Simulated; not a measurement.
# BH3O2: search for lower mean-field states

A script is to give a search for lower mean-field states; the system is BH3O2.

Computed with an electronic-structure code, driven from Python. Level of theory: Hartree-Fock/6-31G*.

## 1. The structure

Bond lengths: O1–B2 1.427 Å, B2–O3 1.437 Å, O1–H4 1.017 Å, B2–H5 1.196 Å, O3–H6 1.000 Å. Angles: O1–B2–O3 118.6°, O1–B2–H5 120.3°, O3–B2–H5 121.0°, B2–O1–H4 99.6°, B2–O3–H6 106.4°.

The script holds or builds the structure itself.

## 2. The script

states_bh3o2.py reads:

```python
import dft as az
from ase import Atoms
import numpy as np

BASIS_SET = '6-31G*'
XC = 'hf'

atoms = Atoms(['O', 'B', 'O', 'H', 'H', 'H'], positions=[
    (-1.0025, -0.7405, -0.5367),
    (0.2835, -0.1621, -0.3177),
    (0.8388, -0.2034, 1.0066),
    (-1.5833, 0.0843, -0.4054),
    (0.9052, 0.2919, -1.2326),
    (0.6004, 0.6657, 1.4396),
])
mol = az.Crystal.molecule_from_ase(atoms)
symbols = [site.symbol for site in mol.cartesian_sites]

start = np.array([site.position_ang for site in mol.cartesian_sites])
for factor in [1.0, 1.3]:
    xyz = (start - start.mean(axis=0)) * factor
    scaled = az.Crystal.molecule()
    for symbol, place in zip(symbols, xyz):
        scaled = scaled.atom(symbol, place.tolist())
    calc = scaled.calculation()
    calc = calc.basis(gaussian=BASIS_SET)
    calc = calc.functional(XC).spin('collinear')
    for search in ('off', 'standard'):
        try:
            data = calc.scf(lower_state_search=search).run(threads=1).report
        except az.DftError as error:
            print(f'x{factor} search {search}: {type(error).__name__}')
            continue
        state = data['mean_field']['state']
        print(f'all distances x{factor}, search {search:8s} E = {data["free_energy_ev"]:.5f} eV  <S^2> = {abs(state["spin_squared"]):.3f}  other states met: {len(data["mean_field"]["others"])}')
```

## 3. The input behind the calls

The engine receives this input (first run):

```yaml
crystal:
  periodic: [false, false, false]
  atoms:
    - { symbol: O, position_ang: [-1.0095166666666666, -0.7298166666666667, -0.529] }
    - { symbol: B, position_ang: [0.27648333333333325, -0.15141666666666664, -0.31] }
    - { symbol: O, position_ang: [0.8317833333333333, -0.19271666666666665, 1.0143] }
    - { symbol: H, position_ang: [-1.5903166666666666, 0.09498333333333334, -0.3977] }
    - { symbol: H, position_ang: [0.8981833333333333, 0.3025833333333333, -1.2248999999999999] }
    - { symbol: H, position_ang: [0.5933833333333334, 0.6763833333333333, 1.4473] }
basis:
  gaussian:
    orbitals: "6-31G*"
hamiltonian:
  xc: hf
magnetization:
  spin_polarized: true
scf:
  lower_state_search: "off"
```

## 4. The run

Command:

```bash
$ python states_bh3o2.py
```

Output:

```text
all distances x1.0, search off      E = -4794.56266 eV  <S^2> = 0.000  other states met: 0
all distances x1.0, search standard E = -4794.56266 eV  <S^2> = 0.000  other states met: 0
all distances x1.3, search off      E = -4785.26079 eV  <S^2> = 0.000  other states met: 0
all distances x1.3, search standard E = -4785.26079 eV  <S^2> = 0.000  other states met: 0
```

Wall time 2 s (1 thread of Arm Neoverse V1, shared host); peak memory 0.16 GiB.

## 5. Inputs of later runs

The engine's inputs for the other runs:

Run 2, against run 1:

```diff
@@ -18 +18 @@
-  lower_state_search: "off"
+  lower_state_search: standard
```

Run 3, against run 1:

```diff
@@ -4,6 +4,6 @@
-    - { symbol: O, position_ang: [-1.0095166666666666, -0.7298166666666667, -0.529] }
-    - { symbol: B, position_ang: [0.27648333333333325, -0.15141666666666664, -0.31] }
-    - { symbol: O, position_ang: [0.8317833333333333, -0.19271666666666665, 1.0143] }
-    - { symbol: H, position_ang: [-1.5903166666666666, 0.09498333333333334, -0.3977] }
-    - { symbol: H, position_ang: [0.8981833333333333, 0.3025833333333333, -1.2248999999999999] }
-    - { symbol: H, position_ang: [0.5933833333333334, 0.6763833333333333, 1.4473] }
+    - { symbol: O, position_ang: [-1.3123716666666667, -0.9487616666666667, -0.6877000000000001] }
+    - { symbol: B, position_ang: [0.35942833333333324, -0.19684166666666664, -0.403] }
+    - { symbol: O, position_ang: [1.0813183333333334, -0.25053166666666665, 1.31859] }
+    - { symbol: H, position_ang: [-2.0674116666666666, 0.12347833333333334, -0.51701] }
+    - { symbol: H, position_ang: [1.1676383333333333, 0.3933583333333333, -1.5923699999999998] }
+    - { symbol: H, position_ang: [0.7713983333333334, 0.8792983333333334, 1.88149] }
```

Run 4, against run 1:

```diff
@@ -4,6 +4,6 @@
-    - { symbol: O, position_ang: [-1.0095166666666666, -0.7298166666666667, -0.529] }
-    - { symbol: B, position_ang: [0.27648333333333325, -0.15141666666666664, -0.31] }
-    - { symbol: O, position_ang: [0.8317833333333333, -0.19271666666666665, 1.0143] }
-    - { symbol: H, position_ang: [-1.5903166666666666, 0.09498333333333334, -0.3977] }
-    - { symbol: H, position_ang: [0.8981833333333333, 0.3025833333333333, -1.2248999999999999] }
-    - { symbol: H, position_ang: [0.5933833333333334, 0.6763833333333333, 1.4473] }
+    - { symbol: O, position_ang: [-1.3123716666666667, -0.9487616666666667, -0.6877000000000001] }
+    - { symbol: B, position_ang: [0.35942833333333324, -0.19684166666666664, -0.403] }
+    - { symbol: O, position_ang: [1.0813183333333334, -0.25053166666666665, 1.31859] }
+    - { symbol: H, position_ang: [-2.0674116666666666, 0.12347833333333334, -0.51701] }
+    - { symbol: H, position_ang: [1.1676383333333333, 0.3933583333333333, -1.5923699999999998] }
+    - { symbol: H, position_ang: [0.7713983333333334, 0.8792983333333334, 1.88149] }
@@ -18 +18 @@
-  lower_state_search: "off"
+  lower_state_search: standard
```

Lines on the test bed's own set-up are left out of the output.

## 6. What each run gave

The 4 runs, in the order started:

| run | search | energy from run 1 (eV) | SCF cycles | CPU time (s) |
| --- | --- | --- | --- | --- |
| 1 | off | 0.0000 | 12 | 0.2 |
| 2 | standard | 0.0000 | 12 | 0.24 |
| 3 | off | 9.3019 | 14 | 0.2 |
| 4 | standard | 9.3019 | 126 | 0.81 |

## 7. Results

| quantity | value |
| --- | --- |
| lower state found by the search | none |
| runs compared | 4 |

In words: The search finds no state below that of the single start. All 4 runs converged (12 to 126 cycles). Reading the output:
- The count of other states can hold repeated and symmetry-equivalent ends of the search; scaling all distances is a test, and for more than two atoms no physical path.
- The geometry comes from a force field and isn't relaxed at this level.
